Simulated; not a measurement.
One change: `C#CCCC` becomes `C#CCO`.

PBE0-D4/def2-TZVP geometries, multiplicity 1. Each molecule was computed in one conformer, which needn't be the lowest.

| property | `C#CCCC` |
| --- | --- |
| LUMO energy (ωB97M-V/def2-TZVPP) / eV | 2.51 |
| LUMO energy (PBE0/def2-TZVPP) / eV | 0.99 |
| size of the dipole moment (B3LYP/def2-TZVPP) / D | 0.89 |
| LUMO energy (PBE/def2-TZVPP) / eV | 0.09 |
| HOMO energy (B3LYP/def2-TZVPP) / eV | -7.41 |
| size of the dipole moment (PBE/def2-TZVPP) / D | 0.93 |

**Question.** Give the same properties after the change, and the shifts. (Estimate.)

**Answer.** The program gave:
```
                                        property  `C#CCO`  shift
           LUMO energy (ωB97M-V/def2-TZVPP) / eV     2.19  -0.32
              LUMO energy (PBE0/def2-TZVPP) / eV     0.34  -0.65
size of the dipole moment (B3LYP/def2-TZVPP) / D     1.35   0.46
               LUMO energy (PBE/def2-TZVPP) / eV    -0.67  -0.76
             HOMO energy (B3LYP/def2-TZVPP) / eV    -7.67  -0.26
  size of the dipole moment (PBE/def2-TZVPP) / D     1.25   0.32
```

With PBE0 the HOMO falls by 0.24 eV and the LUMO falls by 0.65 eV, so the gap narrows by about 0.41 eV. PBE moves the HOMO by -0.06 eV and ωB97M-V by -0.26 eV. The zero-point energy changes by -136.2 kJ/mol with -15 modes. Dipoles are sizes alone; their direction can turn.

B3LYP here is the variant with VWN-RPA as its local correlation; programs differ in this.

Positive LUMOs are unbound, so they and the gaps depend on the basis.

Wall-clock times of runs on species here (8 to 13 atoms): PBE0-D4/def2-TZVPP single point (2 runs), 1.2 to 2.7 s each; B97M-V/def2-TZVPP single point (2 runs), 3.3 to 9 s each; wB97M-V/def2-TZVPP single point (2 runs), 4 to 11 s each; PBE0-D4/def2-TZVP relaxation (2 runs), 11 to 19 s each; PBE0-D4/def2-TZVP vibrational analysis (2 runs), 42 s to 2.6 min each. They ran on 4 threads of Arm Neoverse V1. The hosts were shared with other jobs. The program was a development build.
